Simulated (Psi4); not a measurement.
**UTPSSh/aug-cc-pVDZ run of BSiH4 (SMILES [BH][SiH3])**

We compute energy and gradient of BSiH4. 

The calculation is run with Psi4 1.11.

4 further runs of the same task are left out: 3 that didn't finish, 1 set aside as unsound or not needed.

### 1 Starting point

BSiH4: 6 atoms, total charge 0, spin state doublet. SMILES: `[BH][SiH3]`. Geometry: relaxed at GFN2-xTB.

Bond lengths: B1–Si2 1.908 Å, B1–H3 1.158 Å, Si2–H4 1.483 Å, Si2–H5 1.476 Å, Si2–H6 1.476 Å. Angles: B1–Si2–H4 119.8°, B1–Si2–H5 111.1°, B1–Si2–H6 111.7°, Si2–B1–H3 148.3°, H4–Si2–H5 103.5°, H4–Si2–H6 103.4°, H5–Si2–H6 106.3°.

### 2 Energy and gradient at UTPSSh/aug-cc-pVDZ

File input.json:

```json
{
  "schema_name": "qcschema_input",
  "schema_version": 1,
  "molecule": {
    "schema_name": "qcschema_molecule",
    "schema_version": 2,
    "symbols": ["B", "Si", "H", "H", "H", "H"],
    "geometry": [1.77352687, -1.56862386, 1.23100539, -0.5078072, 0.71507237, -0.37475159, 2.28069156, -3.63065521, 1.75665161, -2.85626435, -0.26157589, -1.54993447, 0.74207655, 2.08383879, -2.45826913, -1.43222343, 2.66192491, 1.39529818],
    "molecular_charge": 0,
    "molecular_multiplicity": 2,
    "fix_symmetry": "c1",
    "fix_com": true,
    "fix_orientation": true
  },
  "driver": "gradient",
  "model": {
    "method": "tpssh",
    "basis": "aug-cc-pVDZ"
  },
  "keywords": {
    "reference": "uks",
    "puream": true,
    "e_convergence": 1e-09,
    "d_convergence": 1e-08,
    "scf_type": "pk",
    "dft_radial_points": 99,
    "dft_spherical_points": 590,
    "maxiter": 200
  }
}
```

Run with:

```
$ psi4 --qcschema input.json -n 1 --memory 1600MB
```

stdout:

```text
[...]
  Running in c1 symmetry.
[...]
  Nuclear repulsion =   43.128188477630140
[...]
  Multiplicity = 2
[...]
  Nalpha       = 12
  Nbeta        = 11
[...]
    Number of basis functions: 86
[...]
   @UKS iter   1:  -316.58475661197366   -4.67801e-01   3.25231e-03 DIIS/ADIIS
[...]
   @UKS iter  14:  -316.65664507912805   -2.24532e-11   2.89668e-09 DIIS
[...]
   @S^2 Observed:                7.543735555E-01
[...]
    Orbital Energies [Eh]
    ---------------------
    Alpha Occupied:
       1A    -65.995837     2A     -6.746041     3A     -5.217091
       4A     -3.564826     5A     -3.564483     6A     -3.564025
       7A     -0.553479     8A     -0.465252     9A     -0.345536
      10A     -0.342613    11A     -0.328003    12A     -0.195275
    Alpha Virtual:
      13A     -0.121580    14A     -0.003026    15A      0.009536
      16A      0.026336    17A      0.029425    18A      0.030391
      19A      0.033255    20A      0.035277    21A      0.053069
      22A      0.057974    23A      0.074994    24A      0.092063
      25A      0.099882    26A      0.105906    27A      0.108142
[...]
  @UKS Final Energy:  -316.65664507912805
   => Energetics <=
    Nuclear Repulsion Energy =             43.1281884776301396
    One-Electron Energy =                -521.7404138287535034
    Two-Electron Energy =                 185.8528441018887349
    DFT Exchange-Correlation Energy =     -23.8972638298934363
    Empirical Dispersion Energy =           0.0000000000000000
    VV10 Nonlocal Energy =                  0.0000000000000000
    Total Energy =                       -316.6566450791280545
[...]
 Multipole Moments:
 ------------------------------------------------------------------------------------
     Multipole            Electronic (a.u.)      Nuclear  (a.u.)        Total (a.u.)
 ------------------------------------------------------------------------------------
 L = 1.  Multiply by 2.5417464519 to convert [e a0] to [Debye]
 Dipole X            :         -0.4570811            0.4926139            0.0355328
 Dipole Y            :         -3.2394258            3.0214265           -0.2179993
 Dipole Z            :         -0.0053664            0.0522509            0.0468845
 Magnitude           :                                                    0.2257973
[...]
  -Total Gradient:
     Atom            X                  Y                   Z
    ------   -----------------  -----------------  -----------------
       1       -0.012483673009    -0.003255895364    -0.006852246653
       2        0.020561345542    -0.014307903900     0.013135546307
       3       -0.004435453506     0.018321714641    -0.004653516079
       4        0.005665954312     0.006654854375     0.002282734771
       5       -0.008331063693    -0.002733107610     0.004517680785
       6       -0.000977179065    -0.004680533406    -0.008430176353
[...]
```

The result, in JSON:

```text
{
 "driver": "gradient",
 "model": {
  "method": "tpssh",
  "basis": "aug-cc-pVDZ"
 },
 "success": true,
 "return_result": [-0.012483673009422843, -0.00325589536369382, -0.006852246652836215, 0.020561345541551625, -0.014307903899692033, 0.013135546307226457, -0.004435453505893916, 0.01832171464117069, -0.004653516078556075, 0.005665954311893234, 0.006654854374667556, 0.002282734770907513, -0.008331063692661081, -0.0027331076100412244, 0.00451768078499834, -0.0009771790654315715, -0.004680533405590687, -0.00843017635337856],
 "properties": {
  "calcinfo_nbasis": 86,
  "calcinfo_nmo": 86,
  "calcinfo_nalpha": 12,
  "calcinfo_nbeta": 11,
  "calcinfo_natom": 6,
  "nuclear_repulsion_energy": 43.12818847763014,
  "return_energy": -316.65664507912805,
  "return_gradient": [-0.012483673009422843, -0.00325589536369382, -0.006852246652836215, 0.020561345541551625, -0.014307903899692033, 0.013135546307226457, -0.004435453505893916, 0.01832171464117069, -0.004653516078556075, 0.005665954311893234, 0.006654854374667556, 0.002282734770907513, -0.008331063692661081, -0.0027331076100412244, 0.00451768078499834, -0.0009771790654315715, -0.004680533405590687, -0.00843017635337856],
  "scf_one_electron_energy": -521.7404138287535,
  "scf_two_electron_energy": 185.85284410188873,
  "scf_xc_energy": -23.897263829893436,
  "scf_dipole_moment": [0.03553278691175277, -0.21799927374085604, 0.046884472048213444],
  "scf_total_energy": -316.65664507912805,
  "scf_total_gradient": [-0.012483673009422843, -0.00325589536369382, -0.006852246652836215, 0.020561345541551625, -0.014307903899692033, 0.013135546307226457, -0.004435453505893916, 0.01832171464117069, -0.004653516078556075, 0.005665954311893234, 0.006654854374667556, 0.002282734770907513, -0.008331063692661081, -0.0027331076100412244, 0.00451768078499834, -0.0009771790654315715, -0.004680533405590687, -0.00843017635337856],
  "scf_iterations": 14
 }
}
```

It took 65 s on 1 thread of Intel Xeon Platinum 8488C (Sapphire Rapids), shared host; peak memory 1.1 GiB.

### 3 Outcome

At UTPSSh/aug-cc-pVDZ:

| quantity | value |
| --- | --- |
| total energy | -316.65665 Eh |
| dipole moment | 0.57 D |
| HOMO energy (highest over α and β) | -5.31 eV |
| LUMO energy (lowest over α and β) | -3.31 eV |
| ⟨S²⟩ | 0.754 |
| largest force on an atom | 1.454 eV/Å |

In words: The largest force is 1.45 eV/Å: the shape isn't a stationary point for this species at this level.
